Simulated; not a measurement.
Computed with frozen-core CCSDT(Q)/6-31g // B3LYP-D3(BJ)/def2-TZVP.

Input:
```yaml
crystal:
  periodic: [false, false, false]
  atoms:
    - { symbol: C, position_ang: [-1.189487, -0.505265, 0.032337] }
    - { symbol: C, position_ang: [-0.114336, 0.508964, -0.122163] }
    - { symbol: C, position_ang: [1.271558, -0.027595, 0.073293] }
    - { symbol: H, position_ang: [-1.541869, -1.07526, -0.81608] }
    - { symbol: H, position_ang: [-1.539387, -0.791351, 1.014954] }
    - { symbol: H, position_ang: [-0.275347, 1.332074, 0.593042] }
    - { symbol: H, position_ang: [-0.177043, 0.980213, -1.11272] }
    - { symbol: H, position_ang: [2.127983, 0.616335, -0.080608] }
    - { symbol: H, position_ang: [1.437928, -1.038116, 0.417944] }
basis:
  gaussian: { orbitals: "6-31g" }
correlation:
  method: ccsdt_q
magnetization:
  spin_polarized: true
  initial_magnetization: 2
```

Output:

```
WARN dft: RAYON_NUM_THREADS=2 ignored (pool sized by the plan → 2); use --threads N
Functional definition: HF
943 factors; integrals over basis functions are off by at most 2.0e-7 eV
mean field evaluation 1: about -3180.8338 eV, gradient 1.4e1 eV
mean field evaluation 2: about -3180.8327 eV, gradient 1.4e1 eV
mean field evaluation 4: about -3182.5342 eV, gradient 1.8e0 eV
mean field evaluation 8: about -3182.5825 eV, gradient 4.6e-4 eV
mean field evaluation 16: about -3182.5836 eV, gradient 3.1e-1 eV
mean field -3182.58221362 eV, -116.9577391188 hartree, gradient 8.2e-6 eV, S^2 2.030668; 1 other end points of the search recorded, 0 dependent functions left out
3 core orbitals not correlated
reference -3182.58221362 eV, -116.9577391188 hartree; 10, 8 occupied and 26, 28 virtual orbitals, 943 factors
second order -6.25429853 eV of doubles, -0.00000000 eV of singles
cycle   1  -7.01637425 eV  change   -7.6e-1 eV  update   7.0e-2
cycle   2  -7.48088025 eV  change   -4.6e-1 eV  update   2.9e-2
cycle   3  -7.55615343 eV  change   -7.5e-2 eV  update   1.2e-2
cycle   4  -7.55325378 eV  change    2.9e-3 eV  update   5.5e-3
cycle   5  -7.55787002 eV  change   -4.6e-3 eV  update   2.0e-3
cycle   6  -7.55855332 eV  change   -6.8e-4 eV  update   8.6e-4
cycle   7  -7.55850823 eV  change    4.5e-5 eV  update   3.2e-4
cycle   8  -7.55871125 eV  change   -2.0e-4 eV  update   1.4e-4
cycle   9  -7.55869391 eV  change    1.7e-5 eV  update   5.4e-5
cycle  10  -7.55864440 eV  change    5.0e-5 eV  update   2.4e-5
cycle  11  -7.55866040 eV  change   -1.6e-5 eV  update   1.1e-5
cycle  12  -7.55866254 eV  change   -2.1e-6 eV  update   4.7e-6
cycle  13  -7.55866652 eV  change   -4.0e-6 eV  update   1.9e-6
cycle  14  -7.55866707 eV  change   -5.5e-7 eV  update   8.2e-7
perturbative correction -0.00828597 eV, -0.0003045036 hartree
Total energy: -3190.14916666 eV, -117.2358195139 hartree
```
